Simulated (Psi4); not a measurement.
# NCO (nco radical): UMP2/cc-pVQZ-F12 (density fitting, density fitting for correlation, sweep point 3), part 2 of 2

Psi4 1.11.

**3. The quartet, same level**

File calc.py:

```python
import psi4

psi4.set_memory('1600 MB')
psi4.set_num_threads(1)
psi4.core.set_output_file('output.dat', False)

geom = psi4.geometry("""
0 4
N      0.968200     0.423100     0.579200
C     -0.013800    -0.006000    -0.008300
O     -0.954400    -0.417100    -0.571000
symmetry c1
""")

psi4.set_options(dict(basis='cc-pVQZ-F12', reference='uhf', puream=True, scf_type='df', num_frozen_docc=3, maxiter=150))

e, wfn = psi4.energy('mp2', return_wfn=True)
print(f'total energy {e:.8f} hartree = {e * 27.211386:.5f} eV')
for k, v in sorted(psi4.core.scalar_variables().items()):
    print(f'{k:45s} {v:18.10f}')
```

Command:

```console
python calc.py
```

output.dat:

```text
=> Loading Basis Set <=

    Name: CC-PVQZ-F12
    Role: ORBITAL
    Keyword: BASIS

         ---------------------------------------------------------
                                   SCF
                              UHF Reference
                        1 Threads,   1525 MiB Core
         ---------------------------------------------------------

  ==> Geometry <==

    Molecular point group: c1
    Full point group: C1

    Geometry (in Angstrom), charge = 0, multiplicity = 4:

       Center              X                  Y                   Z               Mass
    ------------   -----------------  -----------------  -----------------  -----------------
         N            0.000031536730    -0.000017200965     1.260477807679    14.003074004430
         C            0.000031536730    -0.000017200965     0.038345629885    12.000000000000
         O           -0.000051269541     0.000027963760    -1.132279353235    15.994914619570

  Running in c1 symmetry.

  Rotational constants: A = 847877175.62257  B =      0.39413  C =      0.39413 [cm^-1]
  Rotational constants: A = 25418718256198.87500  B =  11815.60263  C =  11815.60263 [MHz]
  Nuclear repulsion =   52.268880456139911

  Charge       = 0
  Multiplicity = 4
  Electrons    = 21
  Nalpha       = 12
  Nbeta        = 9

  ==> Algorithm <==

  SCF Algorithm Type is DF.
  DIIS enabled.
  MOM disabled.
  Fractional occupation disabled.
  Guess Type is SAD.
  Energy threshold   = 1.00e-08
  Density threshold  = 1.00e-08
  Integral threshold = 1.00e-12

  ==> Primary Basis <==

  Basis Set: CC-PVQZ-F12
    Blend: CC-PVQZ-F12
    Number of shells: 69
    Number of basis functions: 261
    Number of Cartesian functions: 336
    Spherical Harmonics?: true
    Max angular momentum: 4

   => Loading Basis Set <=

    Name: (CC-PVQZ-F12 AUX)
    Role: JKFIT
    Keyword: DF_BASIS_SCF

  ==> Integral Setup <==

  DFHelper Memory: AOs need 0.240 GiB; user supplied 1.118 GiB.
  SCF_SUBTYPE=INCORE selected. In-core MEM_DF algorithm will be used.
  Using in-core AOs.

  ==> MemDFJK: Density-Fitted J/K Matrices <==

    J tasked:                   Yes
    K tasked:                   Yes
    wK tasked:                   No
    Memory [MiB]:              1144
    Algorithm:                 Core
    Schwarz Cutoff:           1E-12
    Mask sparsity (%):       1.6940
    Fitting Condition:        1E-10

   => Auxiliary Basis Set <=

  Basis Set: (CC-PVQZ-F12 AUX)
    Blend: CC-PV5Z-JKFIT
    Number of shells: 96
    Number of basis functions: 438
    Number of Cartesian functions: 648
    Spherical Harmonics?: true
    Max angular momentum: 6

  Minimum eigenvalue in the overlap matrix is 1.0199173209E-05.
  Reciprocal condition number of the overlap matrix is 1.2652035142E-06.
    Using symmetric orthogonalization.

  ==> Pre-Iterations <==

  SCF Guess: Superposition of Atomic Densities via on-the-fly atomic UHF (no occupation information).

   -------------------------
    Irrep   Nso     Nmo
   -------------------------
     A        261     261
   -------------------------
    Total     261     261
   -------------------------

  ==> Iterations <==

                           Total Energy        Delta E     RMS |[F,P]|

   @DF-UHF iter SAD:  -166.13772200191892   -1.66138e+02   0.00000e+00
   @DF-UHF iter   1:  -166.92763050678369   -7.89909e-01   1.07880e-03 ADIIS/DIIS
   @DF-UHF iter   2:  -166.97355953401993   -4.59290e-02   5.58071e-04 ADIIS/DIIS
   @DF-UHF iter   3:  -166.98466481703451   -1.11053e-02   3.01467e-04 ADIIS/DIIS
   @DF-UHF iter   4:  -166.98968223855053   -5.01742e-03   9.23444e-05 DIIS
   @DF-UHF iter   5:  -166.99048163655044   -7.99398e-04   4.33092e-05 DIIS
   @DF-UHF iter   6:  -166.99074006447944   -2.58428e-04   2.40662e-05 DIIS
   @DF-UHF iter   7:  -166.99088095266387   -1.40888e-04   1.82267e-05 DIIS
   @DF-UHF iter   8:  -166.99102636307049   -1.45410e-04   1.38109e-05 DIIS
   @DF-UHF iter   9:  -166.99117968366141   -1.53321e-04   6.81505e-06 DIIS
   @DF-UHF iter  10:  -166.99121105648763   -3.13728e-05   3.01686e-06 DIIS
   @DF-UHF iter  11:  -166.99121364596584   -2.58948e-06   1.71382e-06 DIIS
   @DF-UHF iter  12:  -166.99121441996866   -7.74003e-07   1.04047e-06 DIIS
   @DF-UHF iter  13:  -166.99121464767612   -2.27707e-07   3.31310e-07 DIIS
   @DF-UHF iter  14:  -166.99121467211458   -2.44385e-08   7.77711e-08 DIIS
   @DF-UHF iter  15:  -166.99121467298053   -8.65953e-10   2.51746e-08 DIIS
   @DF-UHF iter  16:  -166.99121467309067   -1.10134e-10   1.20213e-08 DIIS
   @DF-UHF iter  17:  -166.99121467310624   -1.55751e-11   3.71839e-09 DIIS
  Energy and wave function converged.

  ==> Post-Iterations <==

   @Spin Contamination Metric:   1.045563122E-01
   @S^2 Expected:                3.750000000E+00
   @S^2 Observed:                3.854556312E+00
   @S   Expected:                1.500000000E+00
   @S   Observed:                1.500000000E+00

    Orbital Energies [Eh]
    ---------------------

    Alpha Occupied:

       1A    -20.674846     2A    -15.695167     3A    -11.311480
       4A     -1.517740     5A     -1.363112     6A     -0.802661
       7A     -0.775796     8A     -0.717198     9A     -0.697056
      10A     -0.648680    11A     -0.595973    12A     -0.231698

    Alpha Virtual:

      13A      0.040293    14A      0.052135    15A      0.053655
      16A      0.055979    17A      0.109260    18A      0.115223
      19A      0.116438    20A      0.161700    21A      0.168038
      22A      0.169153    23A      0.182962    24A      0.190807
      25A      0.204017    26A      0.297076    27A      0.323569
      28A      0.343160    29A      0.393849    30A      0.418124
      31A      0.423814    32A      0.443081    33A      0.471360
      34A      0.471628    35A      0.523427    36A      0.533506
      37A      0.535008    38A      0.579683    39A      0.696858
      40A      0.777867    41A      0.778037    42A      0.813924
      43A      0.827675    44A      0.869905    45A      0.888128
      46A      0.905990    47A      0.926860    48A      0.926972
      49A      0.986543    50A      1.063885    51A      1.063898
      52A      1.082115    53A      1.147259    54A      1.182055
      55A      1.188530    56A      1.291805    57A      1.356144
      58A      1.356886    59A      1.379482    60A      1.379989
      61A      1.462430    62A      1.467057    63A      1.510777
      64A      1.584481    65A      1.584581    66A      1.586596
      67A      1.595533    68A      1.596674    69A      1.602270
      70A      1.665704    71A      1.866699    72A      1.867359
      73A      1.916204    74A      1.968095    75A      1.968191
      76A      2.034095    77A      2.034137    78A      2.040352
      79A      2.076951    80A      2.086275    81A      2.252416
      82A      2.252416    83A      2.270076    84A      2.282431
      85A      2.315424    86A      2.315908    87A      2.418868
      88A      2.498767    89A      2.498782    90A      2.549864
      91A      2.551180    92A      2.567332    93A      2.567334
[... 43 lines of this table left out ...]
     223A     13.360024   224A     14.570323   225A     14.588492
     226A     14.627182   227A     14.672102   228A     14.672217
     229A     15.815920   230A     15.829651   231A     15.957471
     232A     16.140487   233A     16.140490   234A     16.414839
     235A     16.415062   236A     17.566339   237A     17.670145
     238A     17.687292   239A     19.250523   240A     21.998987
     241A     21.998992   242A     23.016238   243A     23.021784
     244A     23.723906   245A     25.463685   246A     25.474238
     247A     27.881516   248A     27.881569   249A     28.598434
     250A     28.777896   251A     28.794435   252A     29.697086
     253A     35.775489   254A     35.779974   255A     36.919209
     256A     40.073990   257A     46.664934   258A     46.679901
     259A     47.842225   260A     52.156172   261A     64.947107

    Beta Occupied:

       1A    -20.636119     2A    -15.638443     3A    -11.297893
       4A     -1.422767     5A     -1.151942     6A     -0.730103
       7A     -0.595522     8A     -0.550885     9A     -0.546400

    Beta Virtual:

      10A     -0.020394    11A     -0.002130    12A      0.043972
      13A      0.054563    14A      0.056509    15A      0.058146
      16A      0.110332    17A      0.122718    18A      0.125392
      19A      0.161951    20A      0.168218    21A      0.172093
      22A      0.193752    23A      0.211085    24A      0.273908
      25A      0.282234    26A      0.334053    27A      0.357247
      28A      0.361688    29A      0.409807    30A      0.455734
      31A      0.474974    32A      0.486433    33A      0.490007
      34A      0.490663    35A      0.540498    36A      0.571506
      37A      0.574308    38A      0.601542    39A      0.718236
      40A      0.816751    41A      0.816893    42A      0.849662
      43A      0.863677    44A      0.888013    45A      0.911265
      46A      0.919919    47A      0.933050    48A      0.933483
      49A      1.014955    50A      1.090505    51A      1.094268
      52A      1.094420    53A      1.174729    54A      1.230197
      55A      1.242663    56A      1.321346    57A      1.382651
      58A      1.395429    59A      1.407340    60A      1.408083
      61A      1.492450    62A      1.503725    63A      1.525926
      64A      1.609444    65A      1.609621    66A      1.622428
      67A      1.622474    68A      1.660446    69A      1.675646
      70A      1.687330    71A      1.884020    72A      1.897198
      73A      1.928099    74A      2.014987    75A      2.015030
      76A      2.043280    77A      2.043299    78A      2.056778
      79A      2.097790    80A      2.120321    81A      2.262555
      82A      2.262558    83A      2.290280    84A      2.297600
      85A      2.332924    86A      2.334400    87A      2.438559
      88A      2.568192    89A      2.568314    90A      2.581085
[... 44 lines of this table left out ...]
     223A     13.375169   224A     14.605467   225A     14.627472
     226A     14.641248   227A     14.687430   228A     14.687875
     229A     15.824607   230A     15.851646   231A     15.977177
     232A     16.188501   233A     16.188505   234A     16.447680
     235A     16.447910   236A     17.580034   237A     17.687175
     238A     17.707372   239A     19.256391   240A     22.051040
     241A     22.051048   242A     23.039367   243A     23.051798
     244A     23.742587   245A     25.463096   246A     25.492431
     247A     27.915523   248A     27.915585   249A     28.603407
     250A     28.794953   251A     28.812621   252A     29.708041
     253A     35.804438   254A     35.815479   255A     36.929982
     256A     40.079303   257A     46.684474   258A     46.700515
     259A     47.848969   260A     52.175363   261A     64.961392

    Final Occupation by Irrep:
              A
    DOCC [     9 ]
    SOCC [     3 ]
    NA   [    12 ]
    NB   [     9 ]

  @DF-UHF Final Energy:  -166.99121467310624

   => Energetics <=

    Nuclear Repulsion Energy =             52.2688804561399110
    One-Electron Energy =                -330.9187097370206629
    Two-Electron Energy =                 111.6586146077744957
    Total Energy =                       -166.9912146731062421

  UHF NO Occupations:
  HONO-2 :   10  A 1.0000000
  HONO-1 :   11  A 1.0000000
  HONO-0 :   12  A 1.0000000
  LUNO+0 :   13  A 0.0395520
  LUNO+1 :   14  A 0.0061424
  LUNO+2 :   15  A 0.0052230
  LUNO+3 :   16  A 0.0014090

Computation Completed

Properties will be evaluated at   0.000000,   0.000000,   0.000000 [a0]

Properties computed using the SCF density matrix

 Multipole Moments:

 ------------------------------------------------------------------------------------
     Multipole            Electronic (a.u.)      Nuclear  (a.u.)        Total (a.u.)
 ------------------------------------------------------------------------------------

 L = 1.  Multiply by 2.5417464519 to convert [e a0] to [Debye]
 Dipole X            :         -0.0002303           -0.0000003           -0.0002307
 Dipole Y            :          0.0001256            0.0000002            0.0001258
 Dipole Z            :          0.2349448           -0.0091017            0.2258432
 Magnitude           :                                                    0.2258433

 ------------------------------------------------------------------------------------

	total time  =          6 seconds =       0.10 minutes

  //>>>>>>>>>>>>>>>>>>>>>>>>>>>>>>>>>>>//
  //               DFMP2               //
  //<<<<<<<<<<<<<<<<<<<<<<<<<<<<<<<<<<<//

   => Loading Basis Set <=

    Name: (CC-PVQZ-F12 AUX)
    Role: RIFIT
    Keyword: DF_BASIS_MP2

	 --------------------------------------------------------
	                          DF-MP2
	      2nd-Order Density-Fitted Moller-Plesset Theory
	              UMP2 Wavefunction,   1 Threads

	 --------------------------------------------------------

	 --------------------------------------------------------
	                 NBF =   261, NAUX =   579
	 --------------------------------------------------------
	   CLASS    FOCC     OCC    AOCC    AVIR     VIR    FVIR
	   ALPHA       3      12       9     249     249       0
	    BETA       3       9       6     252     252       0
	 --------------------------------------------------------

	-----------------------------------------------------------
	 ==================> DF-MP2 Energies <====================
	-----------------------------------------------------------
	 Reference Energy          =    -166.9912146731062421 [Eh]
	 Singles Energy            =      -0.0000000000000000 [Eh]
	 Same-Spin Energy          =      -0.1376797087443740 [Eh]
	 Opposite-Spin Energy      =      -0.3837906596367016 [Eh]
	 Correlation Energy        =      -0.5214703683810755 [Eh]
	 Total Energy              =    -167.5126850414873161 [Eh]
	-----------------------------------------------------------
	 ================> DF-SCS-MP2 Energies <==================
	-----------------------------------------------------------
	 SCS Same-Spin Scale       =       0.3333333333333333 [-]
	 SCS Opposite-Spin Scale   =       1.2000000000000000 [-]
	 SCS Same-Spin Energy      =      -0.0458932362481246 [Eh]
	 SCS Opposite-Spin Energy  =      -0.4605487915640419 [Eh]
	 SCS Correlation Energy    =      -0.5064420278121666 [Eh]
	 SCS Total Energy          =    -167.4976567009184123 [Eh]
	-----------------------------------------------------------

	total time  =          1 seconds =       0.02 minutes
```

On the terminal:

```text
total energy -167.51268504 hartree = -4558.25233 eV
CURRENT CORRELATION ENERGY                         -0.5214703684
CURRENT ENERGY                                   -167.5126850415
CURRENT REFERENCE ENERGY                         -166.9912146731
CUSTOM SCS-MP2 CORRELATION ENERGY                  -0.5064420278
CUSTOM SCS-MP2 TOTAL ENERGY                      -167.4976567009
DD SOLVATION ENERGY                                 0.0000000000
HF KINETIC ENERGY                                 167.6715310613
HF POTENTIAL ENERGY                              -334.6627457344
HF TOTAL ENERGY                                  -166.9912146731
HF VIRIAL RATIO                                     1.9959425647
MP2 CORRELATION ENERGY                             -0.5214703684
MP2 DOUBLES ENERGY                                 -0.5214703684
MP2 OPPOSITE-SPIN CORRELATION ENERGY               -0.3837906596
MP2 SAME-SPIN CORRELATION ENERGY                   -0.1376797087
MP2 SINGLES ENERGY                                 -0.0000000000
MP2 TOTAL ENERGY                                 -167.5126850415
NUCLEAR REPULSION ENERGY                           52.2688804561
ONE-ELECTRON ENERGY                              -330.9187097370
PCM POLARIZATION ENERGY                             0.0000000000
PE ENERGY                                           0.0000000000
SCF ITERATION ENERGY                             -166.9912146731
SCF ITERATIONS                                     17.0000000000
SCF TOTAL ENERGY                                 -166.9912146731
SCS-MP2 CORRELATION ENERGY                         -0.5064420278
SCS-MP2 TOTAL ENERGY                             -167.4976567009
TWO-ELECTRON ENERGY                               111.6586146078
```

Wall time 8.7 s (1 thread of Intel Xeon Platinum 8375C at 2.90GHz (Ice Lake), shared host); peak memory 0.56 GiB.

**4. Outcome**

This closing draws on all 2 parts.

At UMP2/cc-pVQZ-F12 (density fitting, density fitting for correlation, sweep point 3), 3 core orbitals frozen:

```
                                                           quantity          value
                                              doublet: total energy  -167.77398 Eh
doublet: HOMO energy (Hartree–Fock orbitals) (highest over α and β)      -12.35 eV
 doublet: LUMO energy (Hartree–Fock orbitals) (lowest over α and β)       -0.57 eV
               doublet: correlation energy (3 core orbitals frozen)     -568.2 mEh
                         doublet: ⟨S²⟩ of the reference determinant          0.839
                                              quartet: total energy  -167.51269 Eh
quartet: HOMO energy (Hartree–Fock orbitals) (highest over α and β)       -6.30 eV
 quartet: LUMO energy (Hartree–Fock orbitals) (lowest over α and β)       -0.55 eV
               quartet: correlation energy (3 core orbitals frozen)     -521.5 mEh
                         quartet: ⟨S²⟩ of the reference determinant          3.855
                   vertical energy of the quartet above the doublet       7.110 eV
```

**Reading.** At this shape the quartet lies 7.11 eV (164 kcal/mol) above the doublet. ⟨S²⟩ (quartet) is 3.85 where a pure quartet has 3.75: the reference is spin-contaminated.
